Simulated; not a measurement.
**C2H2O (ethenone) at CCSDT(Q)/STO-3G**

Aim: the vertical electron affinity of C2H2O (ethenone) at CCSDT(Q)/STO-3G, from 2 runs. 

Program for the calculation: unnamed code.

57 further runs of the same task are left out: 10 that didn't finish, 47 set aside as unsound or not needed.

### Step 1. The structure to begin with

C2H2O: 5 atoms, total charge 0, spin state singlet. As SMILES, `C=C=O`. The coordinates come from a PBE0-D4/def2-TZVP relaxation.

Bond lengths: C1–C2 1.307 Å, C2–O3 1.156 Å, C1–H4 1.080 Å, C1–H5 1.080 Å. Angles: C1–C2–O3 180.0°, C2–C1–H4 119.5°, C2–C1–H5 119.5°, H4–C1–H5 121.1°.

### Step 2. A single-point energy at CCSDT(Q)/STO-3G

The input, run.yaml:

```yaml
crystal:
  periodic: [false, false, false]
  atoms:
    - {symbol: C, position_ang: [-0.361800, 0.279000, -0.270700]}
    - {symbol: C, position_ang: [0.535300, -0.429800, 0.362500]}
    - {symbol: O, position_ang: [1.329000, -1.057000, 0.922700]}
    - {symbol: H, position_ang: [-1.204100, -0.217300, -0.729100]}
    - {symbol: H, position_ang: [-0.248500, 1.351400, -0.326800]}
basis:
  gaussian: {orbitals: STO-3G}
correlation: {method: ccsdt_q, frozen_orbitals: {C: 1, H: 0, O: 1}}
accuracy: high
scf: {omitted_lower_state_checks: [cluster_reference, increment]}
```

Command:

```console
dft run run.yaml --threads 1 --pin off --max-ram 2610MiB --events-out events.jsonl --progress --plain --runs-dir runs
```

Standard output:

```text
Warning: RAYON_NUM_THREADS=1 ignored (pool sized by the plan → 1); use --threads N
Functional definition: HF
  name "HF"
  exchange = exact_x
  correlation = 0
these checks for a lower state are left out or cut short: cluster_reference, increment
297 factors; integrals over basis functions are off by at most 2.6e-8 eV
mean field evaluation 1: about -4072.1128 eV, gradient 2.7e1 eV
mean field evaluation 2: about -4072.1620 eV, gradient 2.7e1 eV
mean field evaluation 4: about -4074.1673 eV, gradient 2.5e0 eV
mean field evaluation 8: about -4074.2079 eV, gradient 4.3e-5 eV
mean field -4074.20601952 eV, -149.7243096212 hartree, gradient 7.1e-8 eV, S^2 0.000000; 0 other end points of the search recorded, 0 dependent functions left out
3 core orbitals not correlated: weight in the atoms' cores, before any rotation towards them, 1.000 or more for the frozen orbitals, at most 0.000 for the correlated occupied ones
reference -4074.20601952 eV, -149.7243096212 hartree; 8, 8 occupied and 6, 6 virtual orbitals, 297 factors
second order -4.97963274 eV of doubles, -0.00000000 eV of singles
cycle   1  -5.19812669 eV  change   -2.2e-1 eV  update   1.2e-1
cycle   2  -5.58739135 eV  change   -3.9e-1 eV  update   7.0e-2
cycle   3  -5.86438443 eV  change   -2.8e-1 eV  update   2.2e-2
cycle   4  -5.87087043 eV  change   -6.5e-3 eV  update   5.9e-3
cycle   5  -5.86967980 eV  change    1.2e-3 eV  update   2.6e-3
cycle   6  -5.87029868 eV  change   -6.2e-4 eV  update   1.1e-3
cycle   7  -5.87081784 eV  change   -5.2e-4 eV  update   4.2e-4
cycle   8  -5.87065460 eV  change    1.6e-4 eV  update   1.3e-4
cycle   9  -5.87060300 eV  change    5.2e-5 eV  update   5.1e-5
cycle  10  -5.87062467 eV  change   -2.2e-5 eV  update   1.9e-5
cycle  11  -5.87062873 eV  change   -4.1e-6 eV  update   7.8e-6
cycle  12  -5.87063098 eV  change   -2.3e-6 eV  update   3.4e-6
cycle  13  -5.87063200 eV  change   -1.0e-6 eV  update   1.2e-6
cycle  14  -5.87063196 eV  change    4.1e-8 eV  update   4.8e-7
cycle  15  -5.87063231 eV  change   -3.5e-7 eV  update   1.8e-7
cycle  16  -5.87063241 eV  change   -1.1e-7 eV  update   7.0e-8
cycle  17  -5.87063246 eV  change   -4.5e-8 eV  update   4.2e-8
cycle  18  -5.87063329 eV  change   -8.3e-7 eV  update   1.8e-7
cycle  19  -5.87063343 eV  change   -1.4e-7 eV  update   7.2e-8
cycle  20  -5.87063356 eV  change   -1.3e-7 eV  update   3.7e-8
cycle  21  -5.87063358 eV  change   -1.6e-8 eV  update   1.3e-8
cycle  22  -5.87063358 eV  change   -1.9e-9 eV  update   4.3e-9
cycle  23  -5.87063358 eV  change  -4.4e-10 eV  update   1.7e-9
perturbative correction -0.00735411 eV, -0.0002702584 hartree
Total energy: -4080.08400720 eV, -149.9403216843 hartree
Checks for a lower state left out: cluster_reference, increment
```

It took 0.32 s on 1 thread of Intel Xeon Platinum 8488C (Sapphire Rapids), shared host.

### Step 3. The doublet anion at the same level

Edit run.yaml of step 2 so:

```diff
@@ -9,5 +9,13 @@
 basis:
-  gaussian: {orbitals: STO-3G}
-correlation: {method: ccsdt_q, frozen_orbitals: {C: 1, H: 0, O: 1}}
+  gaussian:
+    orbitals: STO-3G
+total_charge: -1
+magnetization:
+  spin_polarized: true
+  initial_magnetization: 1
+correlation:
+  method: ccsdt_q
+  frozen_orbitals: {C: 1, H: 0, O: 1}
 accuracy: high
-scf: {omitted_lower_state_checks: [cluster_reference, increment]}
+scf:
+  omitted_lower_state_checks: [cluster_reference, increment]
```

Command:

```console
dft run run.yaml --threads 1 --pin off --max-ram 2610MiB --events-out events.jsonl --progress --plain --runs-dir runs
```

Standard output:

```text
Warning: RAYON_NUM_THREADS=1 ignored (pool sized by the plan → 1); use --threads N
Functional definition: HF
  name "HF"
  exchange = exact_x
  correlation = 0
these checks for a lower state are left out or cut short: cluster_reference, increment
298 factors; integrals over basis functions are off by at most 2.6e-8 eV
mean field evaluation 1: about -4066.8214 eV, gradient 1.2e1 eV
mean field evaluation 2: about -4066.9327 eV, gradient 1.2e1 eV
mean field evaluation 4: about -4067.9998 eV, gradient 1.4e0 eV
mean field evaluation 8: about -4068.0309 eV, gradient 4.2e-3 eV
mean field -4068.03024085 eV, -149.4973539413 hartree, gradient 1.7e-8 eV, S^2 0.764207; 0 other end points of the search recorded, 0 dependent functions left out
3 core orbitals not correlated: weight in the atoms' cores, before any rotation towards them, 1.000 or more for the frozen orbitals, at most 0.000 for the correlated occupied ones
reference -4068.03024085 eV, -149.4973539413 hartree; 9, 8 occupied and 5, 6 virtual orbitals, 298 factors
second order -3.54867861 eV of doubles, -0.00000000 eV of singles
cycle   1  -3.92344327 eV  change   -3.7e-1 eV  update   8.7e-2
cycle   2  -4.22423084 eV  change   -3.0e-1 eV  update   4.0e-2
cycle   3  -4.41076305 eV  change   -1.9e-1 eV  update   2.0e-2
cycle   4  -4.42345525 eV  change   -1.3e-2 eV  update   6.8e-3
cycle   5  -4.42525233 eV  change   -1.8e-3 eV  update   3.7e-3
cycle   6  -4.42512263 eV  change    1.3e-4 eV  update   1.6e-3
cycle   7  -4.42541907 eV  change   -3.0e-4 eV  update   8.8e-4
cycle   8  -4.42569117 eV  change   -2.7e-4 eV  update   4.5e-4
cycle   9  -4.42575763 eV  change   -6.6e-5 eV  update   2.5e-4
cycle  10  -4.42570722 eV  change    5.0e-5 eV  update   1.2e-4
cycle  11  -4.42571958 eV  change   -1.2e-5 eV  update   5.1e-5
cycle  12  -4.42573259 eV  change   -1.3e-5 eV  update   2.1e-5
cycle  13  -4.42574151 eV  change   -8.9e-6 eV  update   8.3e-6
cycle  14  -4.42574937 eV  change   -7.9e-6 eV  update   3.8e-6
cycle  15  -4.42575249 eV  change   -3.1e-6 eV  update   1.8e-6
cycle  16  -4.42575349 eV  change   -1.0e-6 eV  update   7.4e-7
cycle  17  -4.42575378 eV  change   -2.9e-7 eV  update   3.3e-7
cycle  18  -4.42575368 eV  change    1.1e-7 eV  update   1.7e-7
cycle  19  -4.42575359 eV  change    8.9e-8 eV  update   9.4e-8
cycle  20  -4.42575357 eV  change    1.8e-8 eV  update   5.1e-8
cycle  21  -4.42575359 eV  change   -1.7e-8 eV  update   3.2e-8
cycle  22  -4.42575359 eV  change   -2.0e-9 eV  update   5.9e-8
cycle  23  -4.42575364 eV  change   -5.4e-8 eV  update   2.5e-8
cycle  24  -4.42575364 eV  change   4.9e-10 eV  update   1.1e-8
cycle  25  -4.42575365 eV  change   -9.4e-9 eV  update   5.9e-9
cycle  26  -4.42575366 eV  change   -4.3e-9 eV  update   3.3e-9
cycle  27  -4.42575366 eV  change   -1.5e-9 eV  update   1.7e-9
cycle  28  -4.42575366 eV  change  -6.1e-10 eV  update  7.9e-10
perturbative correction -0.00361302 eV, -0.0001327761 hartree
Total energy: -4072.45960753 eV, -149.6601301645 hartree
Checks for a lower state left out: cluster_reference, increment
```

Wall time 1.5 s (1 thread of Intel Xeon Platinum 8488C (Sapphire Rapids), shared host); peak memory 0.12 GiB.

### Step 4. Outcome

Level: CCSDT(Q)/STO-3G, 3 core orbitals frozen.

| quantity | value |
| --- | --- |
| singlet C2H2O: total energy | -149.94032 Eh |
| singlet C2H2O: correlation energy (3 core orbitals frozen) | -216.0 mEh |
| singlet C2H2O: T1 diagnostic | 0.013 |
| doublet anion: total energy | -149.66013 Eh |
| doublet anion: correlation energy (3 core orbitals frozen) | -162.8 mEh |
| doublet anion: ⟨S²⟩ of the reference determinant | 0.764 |
| doublet anion: T1 diagnostic | 0.016 |
| vertical electron affinity (to the doublet anion) | -7.624 eV |

In words: The anion lies 7.62 eV (736 kJ/mol) above the neutral: the electron isn't bound at this level, and such a value depends on the basis. Without diffuse functions anions come out too high. In a minimal basis such a difference can be off by several eV, whatever the method.
